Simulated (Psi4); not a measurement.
**CH2O− (SMILES [CH2][O-]) at UHF/STO-3G**

What is the vertical ionisation energy of CH2O− at UHF/STO-3G? 

Program for the calculation: Psi4 1.11.

**1. Starting point**

CH2O− has 4 atoms, charge -1, and is taken as a doublet. As SMILES, `[CH2][O-]`. Geometry: relaxed at GFN2-xTB.

Bond lengths: C1–O2 1.311 Å, C1–H3 1.124 Å, C1–H4 1.124 Å. Angles: O2–C1–H3 118.5°, O2–C1–H4 118.5°, H3–C1–H4 110.3°.

**2. Energy and forces at UHF/STO-3G**

The input, input.inp:

```
memory 1600 MB

molecule molecule1 {
  -1 2
  C      0.036110    -0.032540    -0.180550
  O      1.007360     0.694860     0.314680
  H     -0.979250     0.436130    -0.296840
  H     -0.064230    -1.098450     0.162710
  units angstrom
  symmetry c1
  no_reorient
  no_com
}

set {
  basis STO-3G
  reference uhf
  puream true
  e_convergence 1e-09
  d_convergence 1e-08
  scf_type pk
  maxiter 200
}

energy_value, wavefunction = gradient("scf", return_wfn=True)
```

Started as:

```
psi4 input.inp input.out -n 1
```

input.out:

```text
[...]
  Running in c1 symmetry.
[...]
  Nuclear repulsion =   29.357717114512404
[...]
  Multiplicity = 2
[...]
  Nalpha       = 9
  Nbeta        = 8
[...]
    Number of basis functions: 12
[...]
   @UHF iter   1:  -112.01898188024806   -1.31663e+00   2.77127e-02 DIIS/ADIIS
[...]
   @UHF iter  15:  -112.12744927584666   -1.13687e-13   3.31696e-09 DIIS
[...]
   @S^2 Observed:                7.545216699E-01
[...]
    Orbital Energies [Eh]
    ---------------------
    Alpha Occupied:
       1A    -19.758264     2A    -10.550825     3A     -0.881101
       4A     -0.425918     5A     -0.190386     6A     -0.138532
       7A     -0.093785     8A      0.048961     9A      0.171924
    Alpha Virtual:
      10A      1.023748    11A      1.107505    12A      1.232538
    Beta Occupied:
       1A    -19.738573     2A    -10.539018     3A     -0.795628
       4A     -0.379464     5A     -0.178601     6A     -0.075830
[...]
  @UHF Final Energy:  -112.12744927584666
   => Energetics <=
    Nuclear Repulsion Energy =             29.3577171145124041
    One-Electron Energy =                -219.6328724760641649
    Two-Electron Energy =                  78.1477060857050958
    Total Energy =                       -112.1274492758466579
  UHF NO Occupations:
  HONO-2 :    7  A 1.9996325
  HONO-1 :    8  A 1.9982479
[...]
 Multipole Moments:
 ------------------------------------------------------------------------------------
     Multipole            Electronic (a.u.)      Nuclear  (a.u.)        Total (a.u.)
 ------------------------------------------------------------------------------------
 L = 1.  Multiply by 2.5417464519 to convert [e a0] to [Debye]
 Dipole X            :        -14.4744931           13.6666127           -0.8078804
 Dipole Y            :         -9.3363901            8.8842072           -0.4521829
 Dipole Z            :         -2.3580626            2.4566629            0.0986003
 Magnitude           :                                                    0.9310543
[...]
  -Total Gradient:
     Atom            X                  Y                   Z
    ------   -----------------  -----------------  -----------------
       1        0.015708996755     0.014793615843     0.018179040324
       2       -0.008292245714    -0.007901382067    -0.009866124993
       3       -0.010460874052     0.007864951420    -0.007544323495
       4        0.003044123010    -0.014757185197    -0.000768591837
[...]
```

Wall time 2.1 s (1 thread of Intel Xeon Platinum 8259CL at 2.50GHz (Skylake/Cascade Lake), shared host); peak memory 0.18 GiB.

**3. Singlet neutral CH2O, same level**

The input, run.py:

```python
import numpy as np
from ase.calculators.psi4 import Psi4
from ase import Atoms

a = Atoms(['C', 'O', 'H', 'H'], positions=[
    [0.036110, -0.032540, -0.180550],
    [1.007360, 0.694860, 0.314680],
    [-0.979250, 0.436130, -0.296840],
    [-0.064230, -1.098450, 0.162710],
])
calc = Psi4(atoms=a, method='scf', basis='STO-3G', memory='1600MB', num_threads=1, charge=0, multiplicity=1, label='calc')
calc.psi4.set_options({'puream': True, 'e_convergence': 1e-09, 'd_convergence': 1e-08, 'scf_type': 'pk'})
a.calc = calc

forces = a.get_forces()
print(f'energy: {a.get_potential_energy():.6f} eV')
print('forces / eV A^-1')
print(np.round(forces, 5))
```

Started as:

```
python run.py
```

calc.dat:

```text
[...]
  Running in c1 symmetry.
[...]
  Nuclear repulsion =   29.357717114512404
[...]
  Multiplicity = 1
[...]
  Nalpha       = 8
  Nbeta        = 8
[...]
    Number of basis functions: 12
[...]
   @RHF iter   1:  -112.15259468043800   -1.45024e+00   3.92101e-02 DIIS/ADIIS
[...]
   @RHF iter  12:  -112.32133441903861    1.42109e-14   9.25473e-10 DIIS
[...]
    Orbital Energies [Eh]
    ---------------------
    Doubly Occupied:
       1A    -20.303334     2A    -11.103853     3A     -1.281900
       4A     -0.805288     5A     -0.595871     6A     -0.520038
       7A     -0.394793     8A     -0.357488
[...]
  @RHF Final Energy:  -112.32133441903861
   => Energetics <=
    Nuclear Repulsion Energy =             29.3577171145124041
    One-Electron Energy =                -212.6329726124532726
    Two-Electron Energy =                  70.9539210789022547
    Total Energy =                       -112.3213344190386067
[...]
 Multipole Moments:
 ------------------------------------------------------------------------------------
     Multipole            Electronic (a.u.)      Nuclear  (a.u.)        Total (a.u.)
 ------------------------------------------------------------------------------------
 L = 1.  Multiply by 2.5417464519 to convert [e a0] to [Debye]
 Dipole X            :          1.4495629           -1.9438932           -0.4943302
 Dipole Y            :          0.9200654           -1.2474496           -0.3273843
 Dipole Z            :          0.1863134           -0.2953212           -0.1090078
 Magnitude           :                                                    0.6028478
[...]
  -Total Gradient:
     Atom            X                  Y                   Z
    ------   -----------------  -----------------  -----------------
       1       -0.055460179508    -0.069546436018    -0.121746836453
       2        0.092227055775     0.076416215659     0.071559126401
       3       -0.022813405099     0.003979604375     0.022872790240
       4       -0.013953471169    -0.010849384016     0.027314919812
[...]
```

On the terminal:

```text
energy: -3056.419190 eV
forces / eV A^-1
[[ 2.85188  3.57622  6.26047]
 [-4.74251 -3.92948 -3.67972]
 [ 1.17311 -0.20464 -1.17617]
 [ 0.71752  0.5579  -1.40459]]
```

Wall time 2 s (1 thread of Intel Xeon Platinum 8259CL at 2.50GHz (Skylake/Cascade Lake), shared host); peak memory 0.19 GiB.

**4. Outcome**

Level: UHF/STO-3G.

| quantity | value |
| --- | --- |
| doublet CH2O−: total energy | -112.12745 Eh |
| doublet CH2O−: HOMO energy (highest over α and β) | 4.68 eV |
| doublet CH2O−: LUMO energy (lowest over α and β) | 20.50 eV |
| doublet CH2O−: ⟨S²⟩ | 0.755 |
| doublet CH2O−: largest force on an atom | 1.451 eV/Å |
| singlet neutral CH2O: total energy | -112.32133 Eh |
| singlet neutral CH2O: dipole moment | 1.53 D |
| singlet neutral CH2O: HOMO energy | -9.73 eV |
| singlet neutral CH2O: LUMO energy | 6.20 eV |
| singlet neutral CH2O: HOMO–LUMO gap | 15.93 eV |
| singlet neutral CH2O: largest force on an atom | 7.753 eV/Å |
| vertical detachment energy (to the singlet neutral) | -5.276 eV |

In words: The species is unbound against losing an electron at this level, by 5.28 eV (−122 kcal/mol); missing correlation or diffuse functions can give that sign where the real anion is bound. The largest force (doublet CH2O−) is 1.45 eV/Å: the shape isn't a stationary point for this species at this level. Only the singlet of the ionised species was computed; a triplet could lie lower. In a minimal basis such a difference can be off by several eV, whatever the method. The HOMO (doublet CH2O−) lies at positive energy, 4.68 eV: the electron is unbound at this level or held by a compact basis; values depend on the basis.
